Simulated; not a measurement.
Input (RPA@PBE/cc-pVTZ):

Input:
```yaml
crystal:
  periodic: [false, false, false]
  atoms:
    - {symbol: C, position_ang: [1.28821393, 0.13704514, 0.01192045]}
    - {symbol: C, position_ang: [0.00466619, 0.47258385, 0.00111358]}
    - {symbol: H, position_ang: [1.60232982, -0.90099925, 0.01239769]}
    - {symbol: H, position_ang: [2.07098219, 0.88456380, 0.02066987]}
    - {symbol: H, position_ang: [-0.26121508, 1.52666987, 0.00110742]}
    - {symbol: C, position_ang: [-1.13838143, -0.49205935, -0.01137507]}
    - {symbol: H, position_ang: [-0.78875001, -1.52536103, -0.01056700]}
    - {symbol: H, position_ang: [-1.78307485, -0.34713453, 0.86039285]}
    - {symbol: H, position_ang: [-1.76726422, -0.34315674, -0.89395457]}
basis:
  gaussian:
    orbitals: cc-pVTZ
hamiltonian:
  xc: pbe
magnetization: {spin_polarized: false}
correlation: {method: rpa, electrons: outside_noble_gas}
```

End of the output:

```
WARN dft: RAYON_NUM_THREADS=4 ignored (pool sized by the plan → 4); use --threads N
Functional definition: PBE
integrals: 0.22 GiB planned
972 factors; integrals over basis functions are off by at most 9.7e-4 eV
mean field: 0.76 GiB planned
mean field evaluation 1: about -3193.7130 eV, gradient 6.8e1 eV
mean field evaluation 2: about -3193.7056 eV, gradient 6.8e1 eV
mean field evaluation 4: about -3204.5291 eV, gradient 1.1e1 eV
mean field evaluation 8: about -3204.8281 eV, gradient 5.5e-1 eV
mean field evaluation 16: about -3204.8277 eV, gradient 1.1e-5 eV
mean field -3204.82774624 eV, -117.7752473640 hartree, gradient 2.3e-6 eV, S^2 0.000000; 0 other end points of the search recorded, 0 dependent functions left out
3 core orbitals not correlated
reference -3186.16897648 eV, -117.0895502226 hartree; 9, 9 occupied and 162, 162 virtual orbitals, 972 factors
Total energy: -3209.74113221 eV, -117.9558109680 hartree
```
